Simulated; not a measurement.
`CCC(C)C#N` and `CC(O)C#N` differ in one atom or group.

PBE0-D4/def2-TZVP geometries, multiplicity 1. Each molecule was computed in one conformer, which needn't be the lowest.

```
                               property  `CCC(C)C#N`
   HOMO–LUMO gap (PBE0/def2-TZVPP) / eV         9.65
  LUMO energy (ωB97M-V/def2-TZVPP) / eV         2.10
    LUMO energy (B3LYP/def2-TZVPP) / eV         0.21
HOMO–LUMO gap (ωB97M-V/def2-TZVPP) / eV        13.56
     LUMO energy (PBE0/def2-TZVPP) / eV         0.52
  HOMO energy (ωB97M-V/def2-TZVPP) / eV       -11.46
```

Task: Give the same properties after the change, and the shifts. (An estimate is asked.)

Result: Computed: 
```json
{"property": "HOMO–LUMO gap (PBE0/def2-TZVPP) / eV", "`CC(O)C#N`": "9.03", "shift": "-0.62"}
{"property": "LUMO energy (ωB97M-V/def2-TZVPP) / eV", "`CC(O)C#N`": "1.80", "shift": "-0.30"}
{"property": "LUMO energy (B3LYP/def2-TZVPP) / eV", "`CC(O)C#N`": "-0.25", "shift": "-0.46"}
{"property": "HOMO–LUMO gap (ωB97M-V/def2-TZVPP) / eV", "`CC(O)C#N`": "13.20", "shift": "-0.36"}
{"property": "LUMO energy (PBE0/def2-TZVPP) / eV", "`CC(O)C#N`": "0.07", "shift": "-0.45"}
{"property": "HOMO energy (ωB97M-V/def2-TZVPP) / eV", "`CC(O)C#N`": "-11.40", "shift": "0.06"}
```

With PBE0 the HOMO rises by 0.18 eV and the LUMO falls by 0.45 eV, so the gap narrows by about 0.63 eV. PBE moves the HOMO by 0.55 eV and ωB97M-V by 0.06 eV. The zero-point energy changes by -137.0 kJ/mol with -15 modes.

B3LYP here is the variant with VWN-RPA as its local correlation; programs differ in this.

Positive LUMOs are unbound, so they and the gaps depend on the basis.

Wall-clock times of runs on species here (10 to 15 atoms): PBE0-D4/def2-TZVPP single point (2 runs), 3.4 to 16 s each on 2 threads, plus one NVIDIA H100 GPU for one of the runs; PBE0-D4/def2-TZVP vibrational analysis (2 runs), 3 to 4.7 min each on 2 threads, plus one NVIDIA H100 GPU for one of the runs. They ran on AMD EPYC 7R13 or Arm Neoverse V1. The hosts and some GPUs were shared, so the times are rough. The program was a development build.
